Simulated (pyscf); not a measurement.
Optimised with ωB97X-D3(BJ)/def2-SVP in PySCF.

### Question
For the elementary gas-phase step H₃Si–NH–Si(SiH₃)(SiH₃)–SiH₃ → H₂N–Si(SiH₃)(SiH₃)–SiH₃ + silylene (SiH₂) [singlet] (singlet surface; N–Si, H–Si broken, H–N formed), what barrier and reaction energy does ωB97M-D3(BJ)/def2-TZVP give, measured from the reactant's lowest structure found (not quite a minimum: it keeps one soft imaginary mode of 29i cm⁻¹)?

### Answer
ΔE‡ = 307.8 kJ/mol, ΔE = +283.7 kJ/mol. Zero-point energy shifts the barrier by -7.5 kJ/mol. It is a 1,1-elimination, with an imaginary mode of 1687i cm⁻¹. On the product side the descent ends in an adduct with a N–Si contact, 150.1 kJ/mol under the separated species and 157.2 kJ/mol under the saddle at ωB97X-D3(BJ)/def2-TZVP. What is counted as broken (N–Si) persists as a longer contact in the product adduct; parting that adduct is a step of its own. At ωB97X-D3(BJ)/def2-TZVP the barrier from the zero used here is 318.6 kJ/mol. H₂N–Si(SiH₃)(SiH₃)–SiH₃ lies 53.0 kJ/mol over its isomer H₃Si–NH–SiH(SiH₃)–SiH₃ (electronic energy, ωB97M-D3(BJ)/def2-TZVP). This is the saddle that the search found; another between the same sides may lie lower.
